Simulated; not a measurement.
Spinel CdIn2S4, treated with HSE06 (plane waves, PAW).

The run printed, among other lines:

```
WARN output.stress: scf.exx.energy_threshold = 1e-6 eV is looser than the 1.4e-7 eV advised for a stress under a hybrid functional (1e-8 eV for each atom of …
Crystal: 14 atoms, lattice volume = 324.394 Å³
Basis set: ecut = 460 eV, 7343 PW (Γ), exchange–correlation on 108×108×108 points (8 copies of the dense FFT grid, shifted against one another)
Bands: 84, of which v1, the nominal top of the filled ones, is band 70 counted from 1 (69 counted from 0)
Symmetry: 48 space group operations
Space group: Fd-3m (ITA 227), of the structure as read, at distance tolerance 6.9e-5 Å
k-points: 8 of 64
SCF iter   1: F=—  HF=-46125.264549 eV  |F-HF|=—  |Δ(HF+E_count)|=         —  Δρ=1.34e-3  dr2=6.93e-3
SCF iter   2: F=—  HF=-46125.265167 eV  |F-HF|=—  |Δ(HF+E_count)|=   6.18e-4  Δρ=3.55e-4  dr2=6.65e-4
  ...
Crystal: 14 atoms, lattice volume = 324.394 Å³
Initial density: handed on by an earlier stage of this run
Crystal: 14 atoms, lattice volume = 324.394 Å³
SCF iter   5: F=—  HF=-46153.589123 eV  |F-HF|=—  |Δ(HF+E_count)|=   1.64e-8  Δρ=9.91e-7  dr2=5.54e-9
SCF iter   6: F=-46153.589123 eV  HF=-46153.589123 eV  |F-HF|=1.02e-10  |Δ(HF+E_count)|=   1.70e-9  Δρ=2.37e-7  dr2=1.66e-10
SCF 3 converged in 6 iterations: F = -46153.589123 eV  dr2 = 1.66e-10
Free energy (F): -46153.589124 eV
Internal energy: -46153.589124 eV  (E = F + TS)
E sigma→0 (E₀):  -46153.589124 eV
Fermi energy:    7.141651 eV
--- Forces (eV/Å), atoms counted from 1 ---
  atom   1  Cd     0.00000000     0.00000000    -0.00000000
  atom   2  Cd    -0.00000000     0.00000000     0.00000000
  atom   3  In     0.00000000    -0.00000000    -0.00000000
  atom   4  In     0.00000000    -0.00000000     0.00000000
  atom   5  In     0.00000000    -0.00000000     0.00000000
  atom   6  In     0.00000000    -0.00000000     0.00000000
  atom   7  S      0.00363374    -0.00363374     0.00363374
  atom   8  S      0.00363374    -0.00363374    -0.00363374
  atom   9  S      0.00363374     0.00363374    -0.00363374
  atom  10  S     -0.00363374     0.00363374    -0.00363374
  atom  11  S     -0.00363374    -0.00363374    -0.00363374
  atom  12  S      0.00363374     0.00363374     0.00363374
  atom  13  S     -0.00363374     0.00363374     0.00363374
  atom  14  S     -0.00363374    -0.00363374     0.00363374
--- Stress (GPa, compression-positive) ---
        0.004373       0.000000       0.000000
        0.000000       0.004373      -0.000000
        0.000000       0.000000       0.004373
  P = ⅓ Tr σ = 0.0044 GPa (0.044 kbar)
```

Task: Write an input file that could have produced this run (the log leaves some choices open).

Result: This is not unique; one that fits is 
Input:
```yaml
crystal:
  lattice:
    - [0.0, 5.453572361, 5.453572361]
    - [5.453572361, 0.0, 5.453572361]
    - [5.453572361, 5.453572361, 0.0]
  atoms:
    - { symbol: Cd, position: [0.0, 0.0, 0.0] }
    - { symbol: Cd, position: [0.25, 0.25, 0.25] }
    - { symbol: In, position: [0.625, 0.125, 0.625] }
    - { symbol: In, position: [0.125, 0.625, 0.625] }
    - { symbol: In, position: [0.625, 0.625, 0.125] }
    - { symbol: In, position: [0.625, 0.625, 0.625] }
    - { symbol: S, position: [0.384904651, 0.8452860471, 0.384904651] }
    - { symbol: S, position: [0.4047139529, 0.865095349, 0.865095349] }
    - { symbol: S, position: [0.384904651, 0.384904651, 0.8452860471] }
    - { symbol: S, position: [0.865095349, 0.4047139529, 0.865095349] }
    - { symbol: S, position: [0.384904651, 0.384904651, 0.384904651] }
    - { symbol: S, position: [0.865095349, 0.865095349, 0.865095349] }
    - { symbol: S, position: [0.8452860471, 0.384904651, 0.384904651] }
    - { symbol: S, position: [0.865095349, 0.865095349, 0.4047139529] }
basis:
  ecutwfc: 460
  ecutrho_ratio: 4
  xc_grid: 2
kpoints:
  mp_grid: { grid: [4, 4, 4] }
  band_path: { path: [[0, 0, 0], [0.0, 0.291667, -0.291667]], npoints: 1 }
hamiltonian:
  xc: hse06
  dispersion: none
  pseudopotentials: { kind: paw }
scf:
  occupations: { method: fermi_dirac, width: 0.01 }
  convergence: { dr2_threshold: 0.0000000014 }
output:
  forces: true
  stress: true
  eigenvalues: true
  write_bands: true
```

The PAW data were made under PBE.

The program is a first-principles code.
